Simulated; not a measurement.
# C4H7NO: an energy map over angle C2–N3–C4 and change of the bonds N3–C2, N3–C4, all alike

How does the energy of C4H7NO, SMILES CCN=C=CO change over two coordinates at once? A grid of runs gives the map.

Computed with an electronic-structure code. Level: RKS PBE-D4/def2-SVP.

## (1) Where the work starts

SMILES `CCN=C=CO`, 13 atoms, charge 0, spin multiplicity 1.

Atoms are counted from 1 here; the program's logs count them from 0.

Bond lengths: C1–C2 1.528 Å, C1–H7 1.109 Å, C1–H8 1.108 Å, C1–H9 1.108 Å, C2–N3 1.466 Å, C2–H10 1.115 Å, C2–H11 1.112 Å, N3–C4 1.242 Å, C4–C5 1.332 Å, C5–O6 1.380 Å, C5–H12 1.101 Å, O6–H13 0.975 Å. Angles: C2–C1–H7 111.0°, C2–C1–H8 110.6°, C2–C1–H9 110.6°, H7–C1–H8 108.1°, H7–C1–H9 107.9°, H8–C1–H9 108.6°, C1–C2–N3 110.4°, C1–C2–H10 111.0°, C1–C2–H11 109.3°, N3–C2–H10 112.0°, N3–C2–H11 106.5°, H10–C2–H11 107.4°, C2–N3–C4 122.3°, N3–C4–C5 172.8°, C4–C5–O6 126.9°, C4–C5–H12 120.2°, O6–C5–H12 112.9°, C5–O6–H13 108.3°.

Geometry (Å):

```xyz
13

C     1.2700   -1.7156    0.4287
C    -0.1616   -1.2673    0.1401
N    -0.1681   -0.1852   -0.8493
C    -0.6957    0.9164   -0.6251
C    -1.2167    2.1394   -0.5417
O    -0.5925    3.2754   -0.0687
H     1.8497   -0.9047    0.9149
H     1.2750   -2.5941    1.1043
H     1.7900   -1.9898   -0.5107
H    -0.6876   -0.9783    1.0800
H    -0.7263   -2.1120   -0.3117
H    -2.2614    2.3176   -0.8394
H     0.3455    3.0636    0.0936
```

This geometry comes from a loose relaxation at PBE in a small basis, which is not shown.

## (2) Geometry optimisation

File input.yaml:

```yaml
crystal:
  periodic: [false, false, false]
  atoms:
    - { symbol: C, position_ang: [1.269972, -1.715633, 0.428672] }
    - { symbol: C, position_ang: [-0.161588, -1.267321, 0.140057] }
    - { symbol: "N", position_ang: [-0.16806, -0.185166, -0.849253] }
    - { symbol: C, position_ang: [-0.695657, 0.9164, -0.625134] }
    - { symbol: C, position_ang: [-1.216737, 2.13936, -0.541689] }
    - { symbol: O, position_ang: [-0.592531, 3.275354, -0.068734] }
    - { symbol: H, position_ang: [1.849682, -0.904717, 0.914915] }
    - { symbol: H, position_ang: [1.275027, -2.594149, 1.104271] }
    - { symbol: H, position_ang: [1.790034, -1.989752, -0.510726] }
    - { symbol: H, position_ang: [-0.687569, -0.978291, 1.079952] }
    - { symbol: H, position_ang: [-0.726334, -2.11202, -0.311667] }
    - { symbol: H, position_ang: [-2.261368, 2.317629, -0.839436] }
    - { symbol: H, position_ang: [0.345529, 3.063605, 0.093574] }
basis:
  gaussian: { orbitals: def2-SVP }
hamiltonian:
  xc: pbe
  dispersion: d4
output:
  forces: true
relax:
  f_tol: 0.003
  max_steps: 120
```

The run is started by

```console
$ dft run input.yaml --threads 1 --pin off --max-ram 2560MiB --backend cpu --events-out ev --progress --plain --runs-dir out
```

What it wrote, shortened:

```text
Warning: RAYON_NUM_THREADS=1 ignored (pool sized by the plan → 1); use --threads N
[...]
Functional definition: PBE
[...]
1353 factors; their error is unknown
[...]
mean field -7781.95900934 eV, -285.9817187921 hartree, gradient 3.8e-5 eV, S^2 0.000000; 0 other end points of the search recorded, 0 dependent functions left out
[...]
reference -7781.95904422 eV, -285.9817200739 hartree; 23, 23 occupied and 96, 96 virtual orbitals, 1353 factors
relax step   1: F+E_penalty+E_count = -7782.17947873 eV  Δ(F+E_penalty+E_count) = +0.000e0 eV  max|allowed force component| = 1.260e-2 eV/Å  Δτ_max = 0.0000 Å  (31 SCF iters, accepted)
[...]
relax step   3: F+E_penalty+E_count = -7782.17950121 eV  Δ(F+E_penalty+E_count) = -9.478e-6 eV  max|allowed force component| = 8.380e-3 eV/Å  Δτ_max = 0.0015 Å  (24 SCF iters, accepted)
[...]
relax step   5: F+E_penalty+E_count = -7782.17951142 eV  Δ(F+E_penalty+E_count) = -9.414e-6 eV  max|allowed force component| = 5.056e-3 eV/Å  Δτ_max = 0.0009 Å  (24 SCF iters, accepted)
[...]
relax step   7: F+E_penalty+E_count = -7782.17951894 eV  Δ(F+E_penalty+E_count) = -3.161e-6 eV  max|allowed force component| = 4.053e-3 eV/Å  Δτ_max = 0.0017 Å  (24 SCF iters, accepted)
[...]
relax step   8: F+E_penalty+E_count = -7782.17952030 eV  Δ(F+E_penalty+E_count) = -1.362e-6 eV  max|allowed force component| = 3.214e-3 eV/Å  Δτ_max = 0.0017 Å  (24 SCF iters, accepted)
[...]
1353 factors; their error is unknown
mean field -7781.95905966 eV, -285.9817206412 hartree, gradient 1.0e-5 eV, S^2 0.000000; 1 other end points of the search recorded, 0 dependent functions left out
[...]
reference -7781.95909455 eV, -285.9817219232 hartree; 23, 23 occupied and 96, 96 virtual orbitals, 1353 factors
Total energy: -7782.17955566 eV, -285.9898237199 hartree
Atom 0 at     1.269374    -1.714084     0.429054 Å, force    -0.000138     0.000502     0.000352 eV/Å
Atom 1 at    -0.162930    -1.270392     0.139195 Å, force     0.000326     0.000043     0.000648 eV/Å
Atom 2 at    -0.171156    -0.185903    -0.847884 Å, force     0.000021    -0.000233     0.000710 eV/Å
Atom 3 at    -0.696042     0.916147    -0.619846 Å, force    -0.000035     0.000295    -0.000973 eV/Å
Atom 4 at    -1.215259     2.140229    -0.539952 Å, force     0.000305     0.000192    -0.000972 eV/Å
Atom 5 at    -0.590521     3.276562    -0.069066 Å, force     0.000765    -0.000264     0.000438 eV/Å
Atom 6 at     1.845888    -0.902174     0.917149 Å, force    -0.000155    -0.000351    -0.000180 eV/Å
Atom 7 at     1.276074    -2.593241     1.103608 Å, force    -0.000015     0.000326    -0.000232 eV/Å
Atom 8 at     1.792069    -1.985634    -0.509602 Å, force    -0.000029     0.000053     0.000030 eV/Å
Atom 9 at    -0.691353    -0.985066     1.078824 Å, force     0.000125    -0.000346    -0.000087 eV/Å
Atom 10 at    -0.724377    -2.115621    -0.315508 Å, force    -0.000175    -0.000093    -0.000354 eV/Å
Atom 11 at    -2.260594     2.317859    -0.836135 Å, force    -0.000319    -0.000040     0.000671 eV/Å
Atom 12 at     0.349227     3.066618     0.084966 Å, force    -0.000676    -0.000084    -0.000051 eV/Å
Dipole moment:     0.148305    -0.227934     0.236044 e Å
```

Wall time 40 s (1 thread of Arm Neoverse V1, shared host); peak memory 0.15 GiB.

Relaxation path:

```csv
step,energy from step 1 (eV),largest force component (eV/Å)
1,0.0000,0.0126
2,0.0000,0.0091
3,0.0000,0.0084
4,0.0000,0.0095
5,0.0000,0.0051
6,0.0000,0.0042
7,0.0000,0.0041
8,0.0000,0.0032
9,0.0000,0.0010
```

Bonds that changed most:

```csv
bond,before (Å),after (Å),change (Å)
C1–C2,1.528,1.527,-0.000
C2–N3,1.466,1.466,+0.000
C5–O6,1.380,1.380,-0.000
C5–H12,1.101,1.101,+0.000
C1–H7,1.109,1.109,-0.000
C1–H8,1.108,1.108,-0.000
O6–H13,0.975,0.975,-0.000
C4–C5,1.332,1.332,+0.000
```

## (3) The grid

- angle C2–N3–C4: 11 values from 77.3 to 167.3 °
- change of the bonds N3–C2, N3–C4, all alike: 11 values from −0.149 to 0.230 Å

Nothing else is relaxed (all other coordinates rigid). Energies count from the relaxed molecule at the same level. Points are written as (first, second).

Of the runs on the grid, 3 are shown in the steps below; the others differ only in the two coordinates.

## (4) Point (77.3°, −0.111 Å)

File input.yaml:

```yaml
crystal:
  periodic: [false, false, false]
  atoms:
    - { symbol: C, position_ang: [0.881328, -1.292457, 0.962552] }
    - { symbol: C, position_ang: [-0.421816, -0.810061, 0.328923] }
    - { symbol: "N", position_ang: [-0.171156, -0.185903, -0.847884] }
    - { symbol: C, position_ang: [-0.725718, 0.605686, -0.260931] }
    - { symbol: C, position_ang: [-1.366157, 1.637512, 0.286352] }
    - { symbol: O, position_ang: [-0.81389, 2.64626, 1.048398] }
    - { symbol: H, position_ang: [1.526879, -0.436075, 1.244821] }
    - { symbol: H, position_ang: [0.674744, -1.88278, 1.877334] }
    - { symbol: H, position_ang: [1.449133, -1.927389, 0.253692] }
    - { symbol: H, position_ang: [-0.993117, -0.161279, 1.033367] }
    - { symbol: H, position_ang: [-1.061486, -1.687876, 0.090905] }
    - { symbol: H, position_ang: [-2.458071, 1.729758, 0.180445] }
    - { symbol: H, position_ang: [0.156396, 2.552686, 1.021622] }
basis:
  gaussian: { orbitals: def2-SVP }
hamiltonian:
  xc: pbe
  dispersion: d4
output:
  forces: true
```

The run is started by

```console
$ dft run input.yaml --threads 1 --pin off --max-ram 2560MiB --backend cpu --events-out ev --progress --plain --runs-dir out
```

What it wrote, shortened:

```text
Warning: RAYON_NUM_THREADS=1 ignored (pool sized by the plan → 1); use --threads N
[...]
[... 1 set-up line as earlier in the session ...]
[...]
1353 factors; their error is unknown
[...]
mean field -7776.85619581 eV, -285.7941938537 hartree, gradient 3.1e-5 eV, S^2 0.000000; 1 other end points of the search recorded, 0 dependent functions left out
[...]
reference -7776.85622812 eV, -285.7941950408 hartree; 23, 23 occupied and 96, 96 virtual orbitals, 1353 factors
Total energy: -7777.10943481 eV, -285.8035002153 hartree
Atom 0 at     0.881328    -1.292457     0.962552 Å, force     0.073837    -0.443184     0.509164 eV/Å
Atom 1 at    -0.421816    -0.810061     0.328923 Å, force     1.382730   -10.367285     6.270971 eV/Å
Atom 2 at    -0.171156    -0.185903    -0.847884 Å, force     6.025193    -5.795060    -9.065328 eV/Å
Atom 3 at    -0.725718     0.605686    -0.260931 Å, force    -7.245874    16.990818     1.508992 eV/Å
Atom 4 at    -1.366157     1.637512     0.286352 Å, force    -1.167444     1.180251    -1.374212 eV/Å
Atom 5 at    -0.813890     2.646260     1.048398 Å, force     0.784633     0.714558     0.887289 eV/Å
Atom 6 at     1.526879    -0.436075     1.244821 Å, force     0.011323     0.085456    -0.007482 eV/Å
Atom 7 at     0.674744    -1.882780     1.877334 Å, force     0.076825    -0.003624     0.030525 eV/Å
Atom 8 at     1.449133    -1.927389     0.253692 Å, force     0.043076     0.016144    -0.021165 eV/Å
Atom 9 at    -0.993117    -0.161279     1.033367 Å, force     0.271814    -1.924622     0.991238 eV/Å
Atom 10 at    -1.061486    -1.687876     0.090905 Å, force    -0.205569    -0.486185     0.373748 eV/Å
Atom 11 at    -2.458071     1.729758     0.180445 Å, force     0.028627    -0.124078    -0.059490 eV/Å
Atom 12 at     0.156396     2.552686     1.021622 Å, force    -0.079172     0.156811    -0.044250 eV/Å
Dipole moment:     0.203934    -0.419047     0.208564 e Å
```

It took 4.9 s on 1 thread of Arm Neoverse V1, shared host; peak memory 0.14 GiB.

On the map this point reads 117 kcal/mol.

## (5) Grid point (95.3°, −0.149 Å)

File input.yaml:

```yaml
crystal:
  periodic: [false, false, false]
  atoms:
    - { symbol: C, position_ang: [1.044133, -1.437522, 0.709177] }
    - { symbol: C, position_ang: [-0.316755, -0.954258, 0.212369] }
    - { symbol: "N", position_ang: [-0.171156, -0.185903, -0.847884] }
    - { symbol: C, position_ang: [-0.686901, 0.677202, -0.419832] }
    - { symbol: C, position_ang: [-1.289701, 1.807073, -0.053269] }
    - { symbol: O, position_ang: [-0.715339, 2.879968, 0.596567] }
    - { symbol: H, position_ang: [1.658057, -0.58927, 1.074371] }
    - { symbol: H, position_ang: [0.921599, -2.156727, 1.543271] }
    - { symbol: H, position_ang: [1.603848, -1.935974, -0.107089] }
    - { symbol: H, position_ang: [-0.880944, -0.441726, 1.026338] }
    - { symbol: H, position_ang: [-0.92116, -1.829294, -0.112277] }
    - { symbol: H, position_ang: [-2.367522, 1.942028, -0.232411] }
    - { symbol: H, position_ang: [0.247643, 2.731974, 0.637718] }
basis:
  gaussian: { orbitals: def2-SVP }
hamiltonian:
  xc: pbe
  dispersion: d4
output:
  forces: true
```

The run is started by

```console
$ dft run input.yaml --threads 1 --pin off --max-ram 2560MiB --backend cpu --events-out ev --progress --plain --runs-dir out
```

What it wrote, shortened:

```text
Warning: RAYON_NUM_THREADS=1 ignored (pool sized by the plan → 1); use --threads N
[...]
[... 1 set-up line as earlier in the session ...]
[...]
1353 factors; their error is unknown
[...]
mean field -7778.65317031 eV, -285.8602314486 hartree, gradient 6.2e-5 eV, S^2 0.000000; 0 other end points of the search recorded, 0 dependent functions left out
[...]
reference -7778.65320285 eV, -285.8602326441 hartree; 23, 23 occupied and 96, 96 virtual orbitals, 1353 factors
Total energy: -7778.89618807 eV, -285.8691621865 hartree
Atom 0 at     1.044133    -1.437522     0.709177 Å, force     0.040520    -0.506373     0.459330 eV/Å
Atom 1 at    -0.316755    -0.954258     0.212369 Å, force     0.853212    -8.077533     5.372311 eV/Å
Atom 2 at    -0.171156    -0.185903    -0.847884 Å, force     8.665907   -10.948600   -10.626380 eV/Å
Atom 3 at    -0.686901     0.677202    -0.419832 Å, force    -9.601764    20.384873     3.962284 eV/Å
Atom 4 at    -1.289701     1.807073    -0.053269 Å, force    -0.333895    -0.050976    -0.357263 eV/Å
Atom 5 at    -0.715339     2.879968     0.596567 Å, force     0.305100     0.308369     0.362246 eV/Å
Atom 6 at     1.658057    -0.589270     1.074371 Å, force    -0.003607     0.060936    -0.004886 eV/Å
Atom 7 at     0.921599    -2.156727     1.543271 Å, force     0.095949    -0.001481     0.034745 eV/Å
Atom 8 at     1.603848    -1.935974    -0.107089 Å, force    -0.001831     0.014576    -0.007370 eV/Å
Atom 9 at    -0.880944    -0.441726     1.026338 Å, force     0.066942    -0.706975     0.433281 eV/Å
Atom 10 at    -0.921160    -1.829294    -0.112277 Å, force    -0.072107    -0.479078     0.376918 eV/Å
Atom 11 at    -2.367522     1.942028    -0.232411 Å, force     0.029327    -0.074080     0.030154 eV/Å
Atom 12 at     0.247643     2.731974     0.637718 Å, force    -0.043753     0.076341    -0.035370 eV/Å
Dipole moment:     0.175413    -0.299877     0.180176 e Å
```

Run time: 4.3 s. Hardware: 1 thread of Arm Neoverse V1, shared host; peak memory 0.14 GiB.

That is 76 kcal/mol from the zero.

## (6) Point (122.3°, 0.003 Å)

File input.yaml:

```yaml
crystal:
  periodic: [false, false, false]
  atoms:
    - { symbol: C, position_ang: [1.269399, -1.716307, 0.431059] }
    - { symbol: C, position_ang: [-0.162908, -1.272617, 0.141207] }
    - { symbol: "N", position_ang: [-0.171156, -0.185903, -0.847884] }
    - { symbol: C, position_ang: [-0.697308, 0.918812, -0.619304] }
    - { symbol: C, position_ang: [-1.216521, 2.142896, -0.539419] }
    - { symbol: O, position_ang: [-0.591782, 3.279231, -0.068539] }
    - { symbol: H, position_ang: [1.845912, -0.904399, 0.919158] }
    - { symbol: H, position_ang: [1.276102, -2.595468, 1.105607] }
    - { symbol: H, position_ang: [1.792092, -1.987849, -0.5076] }
    - { symbol: H, position_ang: [-0.691329, -0.987299, 1.080839] }
    - { symbol: H, position_ang: [-0.724354, -2.117845, -0.3135] }
    - { symbol: H, position_ang: [-2.261855, 2.320527, -0.835606] }
    - { symbol: H, position_ang: [0.347966, 3.069285, 0.085496] }
basis:
  gaussian: { orbitals: def2-SVP }
hamiltonian:
  xc: pbe
  dispersion: d4
output:
  forces: true
```

The run is started by

```console
$ dft run input.yaml --threads 1 --pin off --max-ram 2560MiB --backend cpu --events-out ev --progress --plain --runs-dir out
```

What it wrote, shortened:

```text
Warning: RAYON_NUM_THREADS=1 ignored (pool sized by the plan → 1); use --threads N
[...]
[... 1 set-up line as earlier in the session ...]
[...]
1353 factors; their error is unknown
[...]
mean field -7781.95877262 eV, -285.9817100927 hartree, gradient 3.8e-5 eV, S^2 0.000000; 0 other end points of the search recorded, 0 dependent functions left out
[...]
reference -7781.95880752 eV, -285.9817113751 hartree; 23, 23 occupied and 96, 96 virtual orbitals, 1353 factors
Total energy: -7782.17905987 eV, -285.9898054999 hartree
Atom 0 at     1.269399    -1.716307     0.431059 Å, force    -0.001963     0.008901    -0.004973 eV/Å
Atom 1 at    -0.162908    -1.272617     0.141207 Å, force    -0.006659     0.059359    -0.033263 eV/Å
Atom 2 at    -0.171156    -0.185903    -0.847884 Å, force    -0.086511     0.144136     0.074631 eV/Å
Atom 3 at    -0.697308     0.918812    -0.619304 Å, force     0.093190    -0.215195    -0.024389 eV/Å
Atom 4 at    -1.216521     2.142896    -0.539419 Å, force     0.006519    -0.001029     0.000068 eV/Å
Atom 5 at    -0.591782     3.279231    -0.068539 Å, force    -0.002485    -0.003302    -0.002642 eV/Å
Atom 6 at     1.845912    -0.904399     0.919158 Å, force     0.000169    -0.000853    -0.000119 eV/Å
Atom 7 at     1.276102    -2.595468     1.105607 Å, force    -0.001345     0.000045    -0.000467 eV/Å
Atom 8 at     1.792092    -1.987849    -0.507600 Å, force     0.000342    -0.000201     0.000163 eV/Å
Atom 9 at    -0.691329    -0.987299     1.080839 Å, force     0.000821     0.002441    -0.004427 eV/Å
Atom 10 at    -0.724354    -2.117845    -0.313500 Å, force    -0.000982     0.006040    -0.005071 eV/Å
Atom 11 at    -2.261855     2.320527    -0.835606 Å, force    -0.001045     0.000552     0.000052 eV/Å
Atom 12 at     0.347966     3.069285     0.085496 Å, force    -0.000049    -0.000893     0.000438 eV/Å
Dipole moment:     0.147387    -0.226261     0.237569 e Å
```

Wall time 4.1 s (1 thread of Arm Neoverse V1, shared host); peak memory 0.14 GiB.

That is 0.01 kcal/mol from the zero.

## (7) The map

121 points were computed. Energies in kcal/mol, from the relaxed molecule at the same level:

```tsv
change of the bonds N3–C2, N3–C4, all alike (Å) ↓, angle C2–N3–C4 (°) →	77.3	86.3	95.3	104.3	113.3	122.3	131.3	140.3	149.3	158.3	167.3
0.230	68	51	42	39	39	42	48	54	62	70	76
0.192	63	44	34	29	29	32	37	43	50	57	63
0.154	59	38	26	21	20	22	26	32	39	45	50
0.116	57	34	21	14	12	13	17	22	28	34	39
0.079	57	32	17	9	6	7	10	14	20	25	29
0.041	60	32	15	6	2	2	4	8	13	17	21
0.003	67	36	17	7	1	0	1	4	8	12	16
−0.035	78	44	23	11	4	2	2	4	7	11	14
−0.073	94	57	34	20	12	8	7	8	11	14	16
−0.111	117	77	51	35	25	20	18	18	20	22	24
−0.149	148	104	76	57	46	39	36	35	36	37	39
```

On the same grid, largest force on an atom (eV/Å):

```tsv
change of the bonds N3–C2, N3–C4, all alike (Å) ↓, angle C2–N3–C4 (°) →	77.3	86.3	95.3	104.3	113.3	122.3	131.3	140.3	149.3	158.3	167.3
0.230	10.4	10.0	9.2	8.3	8.3	8.7	9.2	9.7	10.2	10.6	11.0
0.192	9.8	9.4	8.7	7.8	7.7	8.2	8.7	9.3	9.8	10.2	10.5
0.154	8.9	8.7	8.0	7.2	6.9	7.4	8.0	8.6	9.1	9.5	9.8
0.116	7.7	7.5	7.0	6.2	5.7	6.3	7.0	7.6	8.1	8.5	8.8
0.079	6.2	6.1	5.6	5.0	4.3	4.9	5.5	6.2	6.7	7.1	7.4
0.041	6.1	4.2	3.8	3.2	2.7	2.8	3.6	4.2	4.8	5.2	5.5
0.003	7.4	5.4	3.6	2.1	0.9	0.2	1.1	1.8	2.4	2.8	3.1
−0.035	9.9	8.2	6.5	5.1	4.0	3.1	2.5	2.5	2.3	2.0	1.7
−0.073	13.6	12.1	10.7	9.4	8.3	7.4	6.6	5.8	5.2	4.8	4.4
−0.111	18.5	17.4	16.1	14.9	13.7	12.7	11.8	11.1	10.4	9.8	9.4
−0.149	24.9	24.0	22.9	21.7	20.5	19.5	18.5	17.6	16.9	16.3	15.8
```

## (8) What came out

| quantity | value |
| --- | --- |
| lowest point | (122.3°, 0.003 Å), 0.01 kcal/mol |
| highest computed point | (77.3°, −0.149 Å), 148 kcal/mol above the lowest |
| largest force on an atom (eV/Å) | 0.2 at (122.3°, 0.003 Å) to 24.9 at (77.3°, −0.149 Å); 0.2 at the lowest point |
| time for the whole task | 16 min on 1 thread, shared host |

The lowest computed point is at (122.3°, 0.003 Å), 0.01 kcal/mol from the relaxed molecule at the same level. The grid is coarse, so the true minimum lies between grid points and may sit elsewhere than the lowest one. It is the only kind of minimum in the scanned range. The highest computed point, (77.3°, −0.149 Å), lies 148 kcal/mol above the lowest. Round the minimum the valley is somewhat tilted: raising angle C2–N3–C4 shifts the best value of the second coordinate downwards (coupling k₁₂/√(k₁₁k₂₂) about 0.3).
